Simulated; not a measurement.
**HGe–AsH$_{2}$, triplet: vertical spin and charge gaps**

Geometry (PBE0/def2-TZVP stationary point for this spin, not checked as a minimum):

```yaml
atoms:
  - { symbol: Ge, position_ang: [0.0000, 0.0646, 1.2302] }
  - { symbol: As, position_ang: [0.0000, -0.0704, -1.1802] }
  - { symbol: H, position_ang: [0.0000, -1.3178, 1.9461] }
  - { symbol: H, position_ang: [1.1017, 0.9471, -1.4382] }
  - { symbol: H, position_ang: [-1.1017, 0.9471, -1.4382] }
```

Basis cc-pVDZ. Only valence electrons are correlated (noble-gas cores and the filled d shells of p-block atoms frozen). Prefix R: restricted or restricted open-shell reference; prefix U: unrestricted. Active spaces: valence = (12e, 11o) chosen from the atoms' valence shells. No spin–orbit coupling is included, and no scalar relativity.

Gaps are energies of the second state less the first, at fixed atoms, for a selection of the levels run; each method lands on the state that its own search finds for that charge and spin.

For open shells CISD is restricted-active-space CI with the open shells as a complete middle space.

Problem. PBE gives 9.976 eV for removing an electron, to the quartet. Estimate what UCCSDT(Q) gives in cc-pVDZ.

Solution. UCCSDT(Q) in cc-pVDZ gives 9.720 eV, so against it PBE is off by 0.256 eV, of which a good part can be the reference's own basis and frozen-core error.

```tsv
level	gap (eV)	error (meV)
UHF	8.915	-805
UMP2	9.676	-44
CISD	9.564	-156
UCCSD	9.690	-30
UCCSD(T)	9.720	0
BCCD(T)	9.727	7
UCCSDT	9.717	-3
CASSCF (valence space)	8.963	-757
NEVPT2 (valence space)	9.607	-113
r2SCAN	10.009	289
PBE0	9.988	268
B3LYP	10.083	363
wB97M-V	9.961	241
B2PLYP	9.912	192
RPA-PBE	9.875	155
```

Removing an electron, to the doublet: 7.238 eV at UCCSDT(Q).

```json
{"level": "UHF", "gap (eV)": "7.006", "error (meV)": "-232"}
{"level": "UMP2", "gap (eV)": "7.297", "error (meV)": "59"}
{"level": "CISD", "gap (eV)": "7.248", "error (meV)": "10"}
{"level": "UCCSD", "gap (eV)": "7.238", "error (meV)": "0"}
{"level": "UCCSD(T)", "gap (eV)": "7.241", "error (meV)": "3"}
{"level": "BCCD(T)", "gap (eV)": "7.235", "error (meV)": "-3"}
{"level": "UCCSDT", "gap (eV)": "7.238", "error (meV)": "0"}
{"level": "PBE", "gap (eV)": "7.305", "error (meV)": "67"}
{"level": "r2SCAN", "gap (eV)": "7.550", "error (meV)": "312"}
{"level": "PBE0", "gap (eV)": "7.421", "error (meV)": "183"}
{"level": "B3LYP", "gap (eV)": "7.306", "error (meV)": "68"}
{"level": "wB97M-V", "gap (eV)": "7.294", "error (meV)": "56"}
{"level": "B2PLYP", "gap (eV)": "7.236", "error (meV)": "-2"}
{"level": "RPA-PBE", "gap (eV)": "7.281", "error (meV)": "43"}
```

In so small a basis the reference is far from its limit while semilocal and hybrid functionals are nearer theirs (RPA and double hybrids share part of the reference's basis error), so the functionals' errors here hold much of the reference's basis and frozen-core error, which can add to them or hide them.

Full CI isn't at hand for all of this; UCCSDT(Q) serves as the reference, and is uncertain by the last step of the cluster series or more. The frozen core follows each run's orbitals, which can shift R against U totals by a few meV for light atoms and by up to 0.1 eV past Ca.

Cost: 114 timed runs behind this (inputs of 5 atoms) took 1.4 s to 2.3 min of wall time each (median 9.3 s), on one thread of Arm Neoverse V1. Among them: PBE/cc-pVDZ (7 runs), 2.7 to 14 s each; B2PLYP/cc-pVDZ (7 runs), 5.5 to 12 s each; BCCD(T)/cc-pVDZ (7 runs), 3.4 to 28 s each; CCSD(T)/cc-pVDZ (11 runs), 4.5 to 34 s each; r2SCAN/cc-pVDZ (7 runs), 7 to 35 s each; CCSDT(Q)/cc-pVDZ (14 runs), 14 s to 2.3 min each. Launch command: `dft run in.yaml --threads 1 --pin off --events-out ev --progress --plain --max-ram 2393MiB`. The times give a sense of scale, and aren't a controlled comparison. The hosts were shared, and the program was a development build.
